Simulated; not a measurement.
## Energy of As in a hypothetical β-W (A15) structure (space group No. 223) less that of rhombohedral A7 As, by level of theory

No measured value is used here.

| level (code) | value (meV/atom) |
|---|---|
| PBE | 591 |
| PBEsol | … |
| PBE-D3(BJ) | 541 |

Q: Complete the blanks.

A: 
- PBEsol, value (meV/atom): 534

Each level is taken at its own relaxed cell. The program's density-functional and Hartree–Fock values are scalar-relativistic unless marked +SOC, with PAW data made under PBE.
